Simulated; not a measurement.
# B3LYP/6-31G(d) (Cartesian functions) run of MgNH2F (SMILES [NH2][Mg][F])

What is the vertical ionisation energy of MgNH2F at B3LYP/6-31G* (Cartesian functions)? 

The calculation is run with an electronic-structure code.

47 further runs of the same task are left out: 47 set aside as unsound or not needed. Runs told in other sessions of the task aren't counted.

### 1 The system as given

MgNH2F: 5 atoms, total charge 0, spin state singlet. As SMILES, `[NH2][Mg][F]`. The coordinates come from a PBE0-D4/def2-TZVP relaxation.

Bond lengths: N1–Mg2 1.876 Å, Mg2–F3 1.755 Å, N1–H4 1.009 Å, N1–H5 1.009 Å. Angles: N1–Mg2–F3 180.0°, Mg2–N1–H4 126.3°, Mg2–N1–H5 126.3°, H4–N1–H5 107.3°.

### 2 The energy at B3LYP/6-31G(d) (Cartesian functions)

molecule.yaml

```yaml
crystal:
  periodic: [false, false, false]
  atoms:
    - {symbol: "N", position_ang: [-0.550500, 0.605900, -0.218900]}
    - {symbol: Mg, position_ang: [0.668100, -0.744500, 0.240100]}
    - {symbol: F, position_ang: [1.808300, -2.007900, 0.669400]}
    - {symbol: H, position_ang: [-0.549300, 1.554100, 0.125000]}
    - {symbol: H, position_ang: [-1.326800, 0.518800, -0.857000]}
basis:
  gaussian: {orbitals: "6-31G*"}
magnetization: {spin_polarized: false}
hamiltonian: {xc: {name: B3LYP}}
accuracy: high
output: {orbitals: {seedname: orbitals}}
```

Launch:

```console
$ dft run molecule.yaml --threads 1 --pin off --max-ram 2610MiB --events-out events.jsonl --progress --plain --runs-dir runs
```

Standard output:

```text
Warning: RAYON_NUM_THREADS=1 ignored (pool sized by the plan → 1); use --threads N
Functional definition: B3LYP
  name "B3LYP"
  parameter a0 = 0.2
  parameter ax = 0.72
  parameter ac = 0.81
  exchange = (1 - a0 - ax)*slater_x + ax*b88_x + a0*exact_x
  correlation = (1 - ac)*vwn_rpa_c + ac*lyp_c
998 factors; integrals over basis functions are off by at most 4.3e-9 eV
mean field evaluation 1: about -9675.6415 eV, gradient 7.4e1 eV
mean field evaluation 2: about -9638.1380 eV, gradient 1.4e2 eV
mean field evaluation 4: about -9685.8317 eV, gradient 9.3e0 eV
mean field evaluation 8: about -9685.9862 eV, gradient 2.4e-2 eV
mean field evaluation 16: about -9685.9862 eV, gradient 1.2e-7 eV
mean field -9685.98624209 eV, -355.9534289994 hartree, gradient 1.1e-8 eV, S^2 0.000000; 0 other end points of the search recorded, 0 dependent functions left out
reference -9685.98627817 eV, -355.9534303253 hartree; 15, 15 occupied and 38, 38 virtual orbitals, 998 factors
Total energy: -9685.98627817 eV, -355.9534303253 hartree
```

Run time: 2.1 s. Hardware: 1 thread of Arm Neoverse V2, shared host; peak memory 0.14 GiB.

### 3 The doublet cation at the same level

run.yaml

```yaml
crystal:
  periodic: [false, false, false]
  atoms:
    - {symbol: "N", position_ang: [-0.550500, 0.605900, -0.218900]}
    - {symbol: Mg, position_ang: [0.668100, -0.744500, 0.240100]}
    - {symbol: F, position_ang: [1.808300, -2.007900, 0.669400]}
    - {symbol: H, position_ang: [-0.549300, 1.554100, 0.125000]}
    - {symbol: H, position_ang: [-1.326800, 0.518800, -0.857000]}
basis:
  gaussian: {orbitals: "6-31G*"}
magnetization: {spin_polarized: true, initial_magnetization: 1}
output: {orbitals: {seedname: orbitals}}
total_charge: 1
accuracy: high
hamiltonian: {xc: {name: B3LYP}}
```

Launch:

```console
$ dft run run.yaml --threads 1 --pin off --max-ram 2610MiB --events-out events.jsonl --progress --plain --runs-dir runs
```

Standard output:

```text
Warning: RAYON_NUM_THREADS=1 ignored (pool sized by the plan → 1); use --threads N
Functional definition: B3LYP
  name "B3LYP"
  parameter a0 = 0.2
  parameter ax = 0.72
  parameter ac = 0.81
  exchange = (1 - a0 - ax)*slater_x + ax*b88_x + a0*exact_x
  correlation = (1 - ac)*vwn_rpa_c + ac*lyp_c
999 factors; integrals over basis functions are off by at most 4.3e-9 eV
mean field evaluation 1: about -9662.0897 eV, gradient 6.7e1 eV
mean field evaluation 2: about -9447.9584 eV, gradient 1.7e2 eV
mean field evaluation 4: about -9676.2077 eV, gradient 1.4e1 eV
mean field evaluation 8: about -9677.0136 eV, gradient 4.3e-1 eV
mean field evaluation 16: about -9677.0153 eV, gradient 2.8e-4 eV
mean field evaluation 32: about -9676.9498 eV, gradient 1.0e0 eV
mean field -9677.01534407 eV, -355.6237545781 hartree, gradient 1.6e-8 eV, S^2 0.753075; 4 other end points of the search recorded, 0 dependent functions left out
reference -9677.01538142 eV, -355.6237559505 hartree; 15, 14 occupied and 38, 39 virtual orbitals, 999 factors
Total energy: -9677.01538142 eV, -355.6237559505 hartree
```

Wall time 5.7 s (1 thread of Arm Neoverse V2, shared host); peak memory 0.2 GiB.

### 4 Summary of results

Level: B3LYP/6-31G* (Cartesian functions).

| quantity | value |
| --- | --- |
| singlet MgNH2F: total energy | -355.95343 Eh |
| singlet MgNH2F: HOMO energy | -5.90 eV |
| singlet MgNH2F: LUMO energy | -1.27 eV |
| singlet MgNH2F: HOMO–LUMO gap | 4.63 eV |
| doublet cation: total energy | -355.62376 Eh |
| doublet cation: HOMO energy (highest over α and β) | -13.63 eV |
| doublet cation: LUMO energy (lowest over α and β) | -12.14 eV |
| doublet cation: ⟨S²⟩ | 0.753 |
| vertical ionisation energy (to the doublet cation) | 8.971 eV |

In words: The vertical ionisation energy comes to 8.97 eV (207 kcal/mol). −ε(HOMO) before ionisation, 5.90 eV, is 3.07 eV below this ionisation energy.
